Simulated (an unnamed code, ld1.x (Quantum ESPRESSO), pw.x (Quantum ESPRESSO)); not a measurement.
What a changed setting does to a pw.x run (fcc Cm)

Potential: norm-conserving Troullier–Martins (Kleinman–Bylander form), ld1.x (Quantum ESPRESSO) 7.5, PBE; core [Rn], reference 5f7 6d1.5 7s1.5 7p0; waves: 7p (bound, empty): rc 4.00 bohr; 6d (bound): rc 3.90 bohr; 5f (bound): rc 1.55 bohr; 7s (bound): rc 3.05 bohr; local part: the s channel; core correction: a·sin(br)/r model core inside 1.00 bohr.

The reference run (k-mesh 12³, cutoffs 170/680 Ry, Fermi–Dirac 0.01 Ry, mixing_beta 0.4, conv_thr 1e-9, no spin) gives -11.09 GPa at 29.973 Å³/atom, where all-electron LAPW gives -11.93 GPa. This run, with its own iteration cap, changes electron_maxstep to 2, a wrong or extreme entry chosen on purpose.

```
&control
  calculation='scf', prefix='x', pseudo_dir='./', outdir='./tmp', tstress=.true., disk_io='none'
/
&system
  ibrav=0, nat=1, ntyp=1, ecutwfc=170, ecutrho=680, nbnd=12,
  occupations='smearing', smearing='fd', degauss=0.01
/
&electrons
  conv_thr=1e-09, mixing_beta=0.4, electron_maxstep=2
/
ATOMIC_SPECIES
Cm 1.0 Cm.UPF
CELL_PARAMETERS angstrom
  0.00000000 2.46547199 2.46547199
  2.46547199 0.00000000 2.46547199
  2.46547199 2.46547199 0.00000000
ATOMIC_POSITIONS crystal
Cm 0.0000 0.0000 0.0000
K_POINTS automatic
12 12 12 0 0 0
```

```bash
pw.x < Cm.scf.in > Cm.scf.out
```

Question: How does the run end?

Answer: It does not reach self-consistency within its iteration cap.

```
Message from routine setup:
     using ibrav=0 with symmetry is DISCOURAGED, use correct ibrav instead
     lattice parameter (alat)  =       6.5889  a.u.
     unit-cell volume          =     202.2678 (a.u.)^3
     number of electrons       =        10.00
     number of Kohn-Sham states=           12
     kinetic-energy cutoff     =     170.0000  Ry
     charge density cutoff     =     680.0000  Ry
     scf convergence threshold =      1.0E-09
     Exchange-correlation= PBE
     number of k points=    72  Fermi-Dirac smearing, width (Ry)=  0.0100
     iteration #  1     ecut=   170.00 Ry     beta= 0.40
     total energy              =     -92.69332229 Ry
     estimated scf accuracy    <       0.02993369 Ry
     iteration #  2     ecut=   170.00 Ry     beta= 0.40
     total energy              =     -92.69190784 Ry
     estimated scf accuracy    <       0.17325643 Ry
     convergence NOT achieved after   2 iterations: stopping
     Message from routine punch:
     Nothing written, as per user request (disk_io='none')
```

The run took about 38 s on one core of a shared host (Neoverse-V1, 32 threads, 247 GiB, load 66).
